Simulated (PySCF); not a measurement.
**SiO2 (SMILES O=[Si]=O) at CCSD(T)/STO-3G**

What is the vertical singlet–triplet gap of SiO2 at CCSD(T)/STO-3G? The job is set up through a Python script.

The results are computed with PySCF 2.14.0.

**1. The system as given**

SiO2 has 3 atoms, charge 0, and is taken as a singlet. As SMILES, `O=[Si]=O`. The shape is that of a GFN2-xTB optimisation.

Bond lengths: O1–Si2 1.491 Å, Si2–O3 1.491 Å. Angles: O1–Si2–O3 179.9°.

**2. A single-point energy at CCSD(T)/STO-3G**

File input.py:

```python
# O=[Si]=O
from pyscf import gto, scf, cc

mol = gto.Mole()
mol.atom = [
    ('O', (0.691230, 1.217290, 0.513740)),
    ('Si', (-0.000730, 0.000440, -0.000160)),
    ('O', (-0.690510, -1.217740, -0.513580)),
]
mol.verbose = 3
mol.basis = 'sto-3g'
mol.max_memory = 1860
mol.charge = 0
mol.build()

mf = scf.RHF(mol)
mf.conv_tol = 1e-10
mf.kernel()
if not mf.converged:
    mf = mf.newton().run(mf.mo_coeff, mf.mo_occ)

mycc = cc.CCSD(mf, frozen=7)
mycc.kernel()
e_t = mycc.ccsd_t()
energy = mycc.e_tot + e_t
print('Final energy', energy)
```

On the command line:

```bash
$ OMP_NUM_THREADS=1 python input.py
```

The log of the run:

```text
converged SCF energy = -433.133904134045
E(CCSD) = -433.3241468014632  E_corr = -0.190242667417877
CCSD(T) correction = -0.035795424271061
Final energy -433.35994222573424
```

It took 0.87 s on 1 thread of Arm Neoverse V1, shared host; peak memory 0.1 GiB.

**3. The triplet**

File calc.py:

```python
from pyscf import gto, cc

molecule = gto.Mole()
molecule.atom = 'O 0.691230 1.217290 0.513740; Si -0.000730 0.000440 -0.000160; O -0.690510 -1.217740 -0.513580'
molecule.charge = 0
molecule.spin = 2
molecule.verbose = 3
molecule.basis = 'sto-3g'
molecule.max_memory = 1860
molecule.build()

myscf = molecule.UHF()
myscf.conv_tol = 1e-10
myscf.kernel()
if not myscf.converged:
    myscf = myscf.newton().run(myscf.mo_coeff, myscf.mo_occ)

mycc = cc.CCSD(myscf, frozen=7)
mycc.kernel()
e_t = mycc.ccsd_t()
e_final = mycc.e_tot + e_t
print('Final energy', e_final)
```

On the command line:

```bash
$ OMP_NUM_THREADS=1 python calc.py
```

The log of the run:

```text
WARN: HOMO -0.00580190556937077 >= LUMO -0.446338196072027

SCF not converged.
SCF energy = -433.049410969991 after 50 cycles  <S^2> = 2.3759377  2S+1 = 3.2409491
converged SCF energy = -433.049498007672  <S^2> = 2.3755467  2S+1 = 3.2407078
E(UCCSD) = -433.2042789281727  E_corr = -0.1547809205002267
UCCSD(T) correction = -0.00926679060828663
Final energy -433.213545718781
```

It took 1.2 s on 1 thread of Arm Neoverse V1, shared host; peak memory 0.12 GiB.

**4. Results**

Level: CCSD(T)/STO-3G, 7 core orbitals frozen.

| quantity | value |
| --- | --- |
| singlet: total energy | -433.35994 Eh |
| singlet: dipole moment (Hartree–Fock density) | 0.01 D |
| singlet: HOMO energy (Hartree–Fock orbitals) | -7.85 eV |
| singlet: LUMO energy (Hartree–Fock orbitals) | 8.20 eV |
| singlet: HOMO–LUMO gap (Hartree–Fock orbitals) | 16.04 eV |
| singlet: correlation energy (7 core orbitals frozen) | -226.0 mEh |
| singlet: (T) correction | -35.80 mEh |
| singlet: T1 diagnostic | 0.038 |
| triplet: total energy | -433.21355 Eh |
| triplet: dipole moment (Hartree–Fock density) | 0.20 D |
| triplet: HOMO energy (Hartree–Fock orbitals) (highest over α and β) | -2.97 eV |
| triplet: LUMO energy (Hartree–Fock orbitals) (lowest over α and β) | 7.60 eV |
| triplet: correlation energy (7 core orbitals frozen) | -164.0 mEh |
| triplet: (T) correction | -9.27 mEh |
| triplet: ⟨S²⟩ of the reference determinant | 2.376 |
| triplet: T1 diagnostic | 0.067 |
| vertical energy of the triplet above the singlet | 3.984 eV |

What this shows: At this shape the triplet lies 3.98 eV (92 kcal/mol) above the singlet. In a minimal basis such a difference can be off by several eV, whatever the method. The T1 diagnostic (singlet) of 0.038 is above the customary mark for such species, so a single reference may not serve. Mulliken charges (singlet) of the mean-field density run from -0.48 on O1 to +0.97 on Si2. The triples (singlet) make up 15.8 % of the correlation energy. ⟨S²⟩ (triplet) is 2.38 where a pure triplet has 2.00: the reference is spin-contaminated.
